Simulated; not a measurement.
Rock-salt YN, treated with LDA (plane waves, PAW).

Run with plane-wave cutoff 500 eV, 14×14×14 k mesh, Fermi–Dirac smearing 0.05 eV, scalar-relativistic PAW data made under PBE.

Cell (relaxed at this level):

```cif
data_N4Y4
_chemical_formula_sum 'Y4 N4'
_space_group_name_H-M_alt 'Fm-3m'
_space_group_IT_number 225
_space_group_name_Hall '-F 4 2 3'
_cell_length_a 4.81990
_cell_length_b 4.81990
_cell_length_c 4.81990
_cell_angle_alpha 90.000
_cell_angle_beta 90.000
_cell_angle_gamma 90.000
loop_
_atom_site_label
_atom_site_type_symbol
_atom_site_symmetry_multiplicity
_atom_site_Wyckoff_symbol
_atom_site_fract_x
_atom_site_fract_y
_atom_site_fract_z
_atom_site_occupancy
Y1 Y 4 a 0.00000 0.00000 0.00000 1
N1 N 4 b 0.50000 0.50000 0.50000 1
```
(The calculation used a cell of 2 atoms; values per cell refer to that cell.)

Task: What does this level give for the band gap?

Result: 
- band gap = 0.02 eV (under three smearing widths, so not firm)

Spin–orbit coupling is not included.
